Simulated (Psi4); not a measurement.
# CHClFN (SMILES N=C(F)Cl) at MP2/def2-TZVPP (density fitting, density fitting for correlation, sweep point 4)

Wanted: a structure relaxation of CHClFN. 

Program for the calculation: Psi4 1.11.

## 1. The molecule

The species is CHClFN (5 atoms), typed as a singlet with charge 0. SMILES: `N=C(F)Cl`. Geometry: relaxed at PBE0-D4/def2-TZVP. The run starts from this shape.

Bond lengths: N1–C2 1.237 Å, C2–F3 1.314 Å, C2–Cl4 1.729 Å, N1–H5 1.013 Å. Angles: N1–C2–F3 121.4°, N1–C2–Cl4 128.7°, F3–C2–Cl4 110.0°, C2–N1–H5 112.7°.

## 2. A structure relaxation at MP2/def2-TZVPP (density fitting, density fitting for correlation, sweep point 4)

Contents of input.in:

```
memory 1600 MB

molecule geom {
  0 1
  N      0.321100     0.940500     0.274400
  C      0.137900    -0.274600     0.128500
  F      0.810300    -1.157400     0.832100
  Cl    -0.953500    -1.081700    -0.943200
  H     -0.266000     1.499600    -0.333300
  units angstrom
  symmetry c1
}

set {
  basis def2-TZVPP
  reference rhf
  puream true
  scf_type df
  num_frozen_docc 8
  g_convergence gau_tight
  geom_maxiter 50
}

result, w = optimize("mp2", return_wfn=True)
```

Command:

```console
$ psi4 -n 1 input.in input.out
```

input.out:

```text
Psi4 1.11 release

gradient() will perform analytic gradient computation.

   => Loading Basis Set <=

    Name: DEF2-TZVPP
    Role: ORBITAL
    Keyword: BASIS

         ---------------------------------------------------------
                                   SCF
                              RHF Reference
                        1 Threads,   1525 MiB Core
         ---------------------------------------------------------

  ==> Geometry <==

    Molecular point group: c1
    Full point group: C1

    Geometry (in Angstrom), charge = 0, multiplicity = 1:

       Center              X                  Y                   Z               Mass
    ------------   -----------------  -----------------  -----------------  -----------------
         N            0.470094372161     1.538544427143     0.424138101246    14.003074004430
         C            0.286894372161     0.323444427143     0.278238101246    12.000000000000
         F            0.959294372161    -0.559355572857     0.981838101246    18.998403162730
         CL          -0.804505627839    -0.483655572857    -0.793461898754    34.968852682000
         H           -0.117005627839     2.097644427143    -0.183561898754     1.007825032230

  Running in c1 symmetry.

  Rotational constants: A =      0.37905  B =      0.17467  C =      0.11957 [cm^-1]
  Rotational constants: A =  11363.72800  B =   5236.40903  C =   3584.61667 [MHz]
  Nuclear repulsion =  151.881150953769293

  Charge       = 0
  Multiplicity = 1
  Electrons    = 40
  Nalpha       = 20
  Nbeta        = 20

  ==> Algorithm <==

  SCF Algorithm Type is DF.
  DIIS enabled.
  MOM disabled.
  Fractional occupation disabled.
  Guess Type is SAD.
  Energy threshold   = 1.00e-10
  Density threshold  = 1.00e-10
  Integral threshold = 1.00e-12

  ==> Primary Basis <==

  Basis Set: DEF2-TZVPP
    Blend: DEF2-TZVPP
    Number of shells: 53
    Number of basis functions: 149
    Number of Cartesian functions: 171
    Spherical Harmonics?: true
    Max angular momentum: 3

   => Loading Basis Set <=

    Name: (DEF2-TZVPP AUX)
    Role: JKFIT
    Keyword: DF_BASIS_SCF

  ==> Integral Setup <==

  DFHelper Memory: AOs need 0.066 GiB; user supplied 1.118 GiB.
  SCF_SUBTYPE=INCORE selected. In-core MEM_DF algorithm will be used.
  Using in-core AOs.

  ==> MemDFJK: Density-Fitted J/K Matrices <==

    J tasked:                   Yes
    K tasked:                   Yes
    wK tasked:                   No
    Memory [MiB]:              1144
    Algorithm:                 Core
    Schwarz Cutoff:           1E-12
    Mask sparsity (%):       2.3603
    Fitting Condition:        1E-10

   => Auxiliary Basis Set <=

  Basis Set: (DEF2-TZVPP AUX)
    Blend: DEF2-UNIVERSAL-JKFIT
    Number of shells: 119
    Number of basis functions: 375
    Number of Cartesian functions: 450
    Spherical Harmonics?: true
    Max angular momentum: 4

  Minimum eigenvalue in the overlap matrix is 5.6595106106E-04.
  Reciprocal condition number of the overlap matrix is 8.8968129509E-05.
    Using symmetric orthogonalization.

  ==> Pre-Iterations <==

  SCF Guess: Superposition of Atomic Densities via on-the-fly atomic UHF (no occupation information).

   -------------------------
    Irrep   Nso     Nmo
   -------------------------
     A        149     149
   -------------------------
    Total     149     149
   -------------------------

  ==> Iterations <==

                           Total Energy        Delta E     RMS |[F,P]|

   @DF-RHF iter SAD:  -651.41631869591913   -6.51416e+02   0.00000e+00
   @DF-RHF iter   1:  -651.77636735659576   -3.60049e-01   3.75940e-03 DIIS/ADIIS
   @DF-RHF iter   2:  -651.84623756339397   -6.98702e-02   2.72148e-03 DIIS/ADIIS
   @DF-RHF iter   3:  -651.90785538393857   -6.16178e-02   3.04377e-04 DIIS/ADIIS
   @DF-RHF iter   4:  -651.90997886422724   -2.12348e-03   1.32352e-04 DIIS/ADIIS
   @DF-RHF iter   5:  -651.91040386951818   -4.25005e-04   4.93892e-05 DIIS
   @DF-RHF iter   6:  -651.91047746821437   -7.35987e-05   2.16448e-05 DIIS
   @DF-RHF iter   7:  -651.91048989094406   -1.24227e-05   6.59361e-06 DIIS
   @DF-RHF iter   8:  -651.91049115963256   -1.26869e-06   2.51925e-06 DIIS
   @DF-RHF iter   9:  -651.91049130621548   -1.46583e-07   6.67833e-07 DIIS
   @DF-RHF iter  10:  -651.91049131834905   -1.21336e-08   1.80788e-07 DIIS
   @DF-RHF iter  11:  -651.91049131944078   -1.09173e-09   5.03022e-08 DIIS
   @DF-RHF iter  12:  -651.91049131953196   -9.11768e-11   1.25334e-08 DIIS
   @DF-RHF iter  13:  -651.91049131953832   -6.36646e-12   3.49946e-09 DIIS
   @DF-RHF iter  14:  -651.91049131953878   -4.54747e-13   1.21446e-09 DIIS
   @DF-RHF iter  15:  -651.91049131953844    3.41061e-13   5.33943e-10 DIIS
   @DF-RHF iter  16:  -651.91049131953821    2.27374e-13   1.30469e-10 DIIS
   @DF-RHF iter  17:  -651.91049131953832   -1.13687e-13   3.73412e-11 DIIS
  Energy and wave function converged.

  ==> Post-Iterations <==

    Orbital Energies [Eh]
    ---------------------

    Doubly Occupied:

       1A   -104.881215     2A    -26.353757     3A    -15.586665
       4A    -11.446122     5A    -10.609361     6A     -8.076313
       7A     -8.074505     8A     -8.074494     9A     -1.687254
      10A     -1.277853    11A     -1.154939    12A     -0.885092
      13A     -0.778120    14A     -0.747301    15A     -0.719231
      16A     -0.642831    17A     -0.547677    18A     -0.520930
      19A     -0.473552    20A     -0.453380

    Virtual:

[... 12 lines left out ...]
  @DF-RHF Final Energy:  -651.91049131953832
[... 22 lines left out ...]
 Dipole Y            :         -2.8521550            2.9324337            0.0802787
[... 132 lines left out ...]
	 Reference Energy          =    -651.9104913195383233 [Eh]
[... 10 lines left out ...]
	 SCS Same-Spin Energy      =      -0.0685495902180007 [Eh]
[... 58 lines left out ...]
	   Step    Total Energy     Delta E     Max Force     RMS Force      Max Disp      RMS Disp   ~
[... 119 lines left out ...]
   @DF-RHF iter   3:  -651.90972266143785   -4.10285e-06   3.54682e-06 DIIS
[... 5 lines left out ...]
   @DF-RHF iter   9:  -651.90972293438165   -3.52429e-12   4.04842e-09 DIIS
[... 13 lines left out ...]
  @DF-RHF Final Energy:  -651.90972293438199
[... 22 lines left out ...]
 Dipole Y            :         -2.8657836            2.9304236            0.0646400
[... 61 lines left out ...]
	 Singles Energy            =      -0.0000000000000000 [Eh]
[... 10 lines left out ...]
	 SCS Opposite-Spin Energy  =      -0.7040730746777988 [Eh]
[... 59 lines left out ...]
	  Convergence Criteria              o    1.50e-05 *    1.00e-05 *    6.00e-05 *    4.00e-05 *
[... 76 lines left out ...]
   @DF-RHF iter   4:  -651.90947051235730   -7.33610e-08   6.06945e-07 DIIS
[... 5 lines left out ...]
   @DF-RHF iter  10:  -651.90947052116076   -1.13687e-13   1.15740e-09 DIIS
[... 16 lines left out ...]
    Nuclear Repulsion Energy =            151.4225640555837629
[... 19 lines left out ...]
 Dipole Z            :         -0.1932690           -0.3771489           -0.5704179
[... 61 lines left out ...]
	 Same-Spin Energy          =      -0.2058949344710765 [Eh]
[... 10 lines left out ...]
	 SCS Correlation Energy    =      -0.7729566675304174 [Eh]
[... 129 lines left out ...]
                           Total Energy        Delta E     RMS |[F,P]|
[... 6 lines left out ...]
   @DF-RHF iter   5:  -651.90944296311102   -2.19245e-09   1.14038e-07 DIIS
[... 5 lines left out ...]
   @DF-RHF iter  11:  -651.90944296364012   -4.54747e-13   2.09139e-10 DIIS
[... 16 lines left out ...]
    One-Electron Energy =               -1200.7510642531799476
[... 45 lines left out ...]
  Reference energy  = -651.909442963639776
[... 35 lines left out ...]
	 Opposite-Spin Energy      =      -0.5869523751216689 [Eh]
[... 10 lines left out ...]
	 SCS Total Energy          =    -652.6824220278642770 [Eh]
[... 130 lines left out ...]
   @DF-RHF iter   0:  -651.90971856935630   -6.51910e+02   4.48057e-05
[... 5 lines left out ...]
   @DF-RHF iter   6:  -651.90943397744445   -1.00556e-09   6.86213e-08 DIIS
[... 5 lines left out ...]
   @DF-RHF iter  12:  -651.90943397768240    1.13687e-13   7.67581e-11 DIIS
[... 16 lines left out ...]
    Two-Electron Energy =                 397.4140879563572071
[... 48 lines left out ...]
             Iter  Converged  Remaining    Residual
[... 32 lines left out ...]
	 Correlation Energy        =      -0.7928693639393389 [Eh]
[... 58 lines left out ...]
	                                 ==> Convergence Check <==
[... 82 lines left out ...]
   @DF-RHF iter   1:  -651.90944557285320   -1.39950e-04   3.94552e-06 DIIS
[... 5 lines left out ...]
   @DF-RHF iter   7:  -651.90944591873324   -6.59384e-11   1.29902e-08 DIIS
[... 5 lines left out ...]
  Energy and wave function converged.
[... 16 lines left out ...]
    Total Energy =                       -651.9094459187413122
[... 61 lines left out ...]
    CGRSolver converged.
[... 19 lines left out ...]
	 Total Energy              =    -652.7023045881527423 [Eh]
[... 59 lines left out ...]
	Measures of convergence in internal coordinates in au.
[... 81 lines left out ...]
   @DF-RHF iter   2:  -651.90944622699431   -3.85285e-10   1.23978e-07 DIIS
[... 5 lines left out ...]
   @DF-RHF iter   8:  -651.90944622711413    7.95808e-13   1.43685e-10 DIIS
[... 16 lines left out ...]
    One-Electron Energy =               -1200.7730350266922414
[... 45 lines left out ...]
  Reference energy  = -651.909446227115268
[... 35 lines left out ...]
	 Opposite-Spin Energy      =      -0.5869486749037005 [Eh]
[... 10 lines left out ...]
	 SCS Total Energy          =    -652.6824212003450612 [Eh]
[... 130 lines left out ...]
   @DF-RHF iter   0:  -651.90943969137572   -6.51909e+02   4.37345e-07
[... 5 lines left out ...]
   @DF-RHF iter   6:  -651.90944591616426    5.68434e-13   6.38428e-10 DIIS
[... 37 lines left out ...]
    Nuclear Repulsion Energy =            151.4719554219514350
[... 19 lines left out ...]
 Dipole Z            :         -0.1955283           -0.3776452           -0.5731735
 Magnitude           :                                                    0.8090405

 ------------------------------------------------------------------------------------

	total time  =          1 seconds =       0.02 minutes

  //>>>>>>>>>>>>>>>>>>>>>>>>>>>>>>>>>>>//
  //               DFMP2               //
  //<<<<<<<<<<<<<<<<<<<<<<<<<<<<<<<<<<<//

  ==> Geometry <==

    Molecular point group: c1
    Full point group: C1

    Geometry (in Angstrom), charge = 0, multiplicity = 1:

       Center              X                  Y                   Z               Mass
    ------------   -----------------  -----------------  -----------------  -----------------
         N            0.474558034782     1.544719391940     0.428440498706    14.003074004430
         C            0.284622928665     0.320230021486     0.276018768812    12.000000000000
         F            0.961158130142    -0.566114425386     0.983931274494    18.998403162730
         CL          -0.806383090485    -0.480964090933    -0.795428712662    34.968852682000
         H           -0.121970167077     2.084143819098    -0.188130672191     1.007825032230

  Nuclear repulsion =  151.471955421951435
  Reference energy  = -651.909445916162895

  => Iterations <=

             Iter  Converged  Remaining    Residual
  CGR           1          0          1   1.295E-01
  CGR           2          0          1   3.222E-02
  CGR           3          0          1   1.455E-02
  CGR           4          0          1   4.834E-03
  CGR           5          0          1   2.247E-03
  CGR           6          0          1   8.010E-04
  CGR           7          0          1   2.600E-04
  CGR           8          0          1   8.671E-05
  CGR           9          0          1   2.427E-05
  CGR          10          0          1   4.616E-06
  CGR          11          0          1   1.306E-06
  CGR          12          1          0   2.993E-07

    CGRSolver converged.

   => Auxiliary Basis Set <=

  Basis Set: (DEF2-TZVPP AUX)
    Blend: DEF2-UNIVERSAL-JKFIT
    Number of shells: 119
    Number of basis functions: 375
    Number of Cartesian functions: 450
    Spherical Harmonics?: true
    Max angular momentum: 4

	-----------------------------------------------------------
	 ==================> DF-MP2 Energies <====================
	-----------------------------------------------------------
	 Reference Energy          =    -651.9094459161628947 [Eh]
	 Singles Energy            =      -0.0000000000000000 [Eh]
	 Same-Spin Energy          =      -0.2059097331585918 [Eh]
	 Opposite-Spin Energy      =      -0.5869489434491343 [Eh]
	 Correlation Energy        =      -0.7928586766077261 [Eh]
	 Total Energy              =    -652.7023045927705880 [Eh]
	-----------------------------------------------------------
	 ================> DF-SCS-MP2 Energies <==================
	-----------------------------------------------------------
	 SCS Same-Spin Scale       =       0.3333333333333333 [-]
	 SCS Opposite-Spin Scale   =       1.2000000000000000 [-]
	 SCS Same-Spin Energy      =      -0.0686365777195306 [Eh]
	 SCS Opposite-Spin Energy  =      -0.7043387321389611 [Eh]
	 SCS Correlation Energy    =      -0.7729753098584917 [Eh]
	 SCS Total Energy          =    -652.6824212260213471 [Eh]
	-----------------------------------------------------------

  -Total Gradient:
     Atom            X                  Y                   Z
    ------   -----------------  -----------------  -----------------
       1       -0.000000202881     0.000003493722     0.000000207510
       2        0.000004943356    -0.000010162396     0.000003105380
       3       -0.000004201854     0.000005664101    -0.000003547187
       4       -0.000000286737     0.000001218538     0.000000181877
       5       -0.000000251889    -0.000000213968     0.000000052419

	total time  =          4 seconds =       0.07 minutes

    			-----------------------------------------

    			 OPTKING 3.0: for geometry optimizations

    			        with contributions from

    			-----------------------------------------

	                            ===> Fragment 1 <==

	 Z (Atomic Numbers)          Masses                          Geom
	       7.000000            14.003074          0.89678472  2.91909659  0.80963520
	       6.000000            12.000000          0.53785938  0.60514704  0.52159988
	       9.000000            18.998403          1.81632563 -1.06980122  1.85936064
	      17.000000            34.968853         -1.52384319 -0.90889041 -1.50314242
	       1.000000             1.007825         -0.23049021  3.93846102 -0.35551545

	 - Coordinate -           - BOHR/RAD -       - ANG/DEG -
	 R(1,2)           =         2.359270           1.248472
	 R(1,5)           =         1.915053           1.013402
	 R(2,3)           =         2.495903           1.320775
[... 6 lines of this table left out ...]
	 D(4,2,1,5)       =        -0.000000          -0.000000

	        --- Internal Coordinate Step in ANG or DEG, aJ/ANG or AJ/DEG ---
	-------------------------------------------------------------------------------
	           Coordinate      Previous         Force          Change          New
	           ----------      --------        ------          ------        ------
	               R(1,2)       1.24847       -0.00003       -0.00000       1.24847
	               R(1,5)       1.01340       -0.00000       -0.00000       1.01340
	               R(2,3)       1.32077        0.00006        0.00001       1.32078
[... 6 lines of this table left out ...]
	           D(4,2,1,5)      -0.00000        0.00000        0.00000       0.00000
	-------------------------------------------------------------------------------

	                                 ==> Convergence Check <==

	Measures of convergence in internal coordinates in au.

	Criteria marked as inactive (o), active & met (*), and active & unmet ( ).

	----------------------------------------------------------------------------------------------
	   Step    Total Energy     Delta E     Max Force     RMS Force      Max Disp      RMS Disp
	----------------------------------------------------------------------------------------------
	  Convergence Criteria              o    1.50e-05 *    1.00e-05 *    6.00e-05 *    4.00e-05 *
	----------------------------------------------------------------------------------------------
	     8    -652.70230459   -7.16e-10 o    7.85e-06 *    2.85e-06 *    1.40e-05 *    6.20e-06 *  ~
	----------------------------------------------------------------------------------------------

Next Geometry in Ang
	Fragment 1 (Ang)

	    N   0.4745570972   1.5447189541   0.4284398476
	    C   0.2846159486   0.3202327694   0.2760190972
	    F   0.9611606260  -0.5661166759   0.9839300981
	   Cl  -0.8063817999  -0.4809706283  -0.7954284975
	    H  -0.1219660359   2.0841502969  -0.1881293882

    Final optimized geometry and variables:
    Molecular point group: c1
    Full point group: C1

    Geometry (in Angstrom), charge = 0, multiplicity = 1:

    N            0.474558034782     1.544719391940     0.428440498706
    C            0.284622928665     0.320230021486     0.276018768812
    F            0.961158130142    -0.566114425386     0.983931274494
    CL          -0.806383090485    -0.480964090933    -0.795428712662
    H           -0.121970167077     2.084143819098    -0.188130672191

    Psi4 run time: 0:00:49.27

[set-up sections that repeat, and orbital energies of the middle runs, are left out above]
```

On the terminal:

```text
Optimizer: Optimization complete!
```

It took 51 s on 1 thread of Intel Xeon Platinum 8488C (Sapphire Rapids), shared host; peak memory 0.41 GiB.

Step by step:

```
step  energy from the first frame kept (eV)  largest force (eV/Å)
   0                                 0.0000                0.8143
   1                                -0.0055                0.2100
   2                                -0.0061                0.0493
   3                                -0.0061                0.0228
   4                                -0.0061                0.0322
   5                                -0.0061                0.0031
   6                                -0.0061                0.0015
   7                                -0.0061                0.0006
```

After the run. Bond lengths: N1–C2 1.248 Å, C2–F3 1.321 Å, C2–Cl4 1.726 Å, N1–H5 1.013 Å. Angles: N1–C2–F3 121.0°, N1–C2–Cl4 128.8°, F3–C2–Cl4 110.2°, C2–N1–H5 111.0°.

## 3. Summary of results

Level: MP2/def2-TZVPP (density fitting, density fitting for correlation, sweep point 4), 8 core orbitals frozen.

| quantity | value |
| --- | --- |
| total energy at the end | -652.70230 Eh |
| correlation energy (8 core orbitals frozen) | -792.9 mEh |

**Reading.** At the final geometry: Bond lengths: N1–C2 1.248 Å, C2–F3 1.321 Å, C2–Cl4 1.726 Å, N1–H5 1.013 Å. Angles: N1–C2–F3 121.0°, N1–C2–Cl4 128.8°, F3–C2–Cl4 110.2°, C2–N1–H5 111.0°. The optimisation took 8 steps and changed the energy by -0.006 eV.
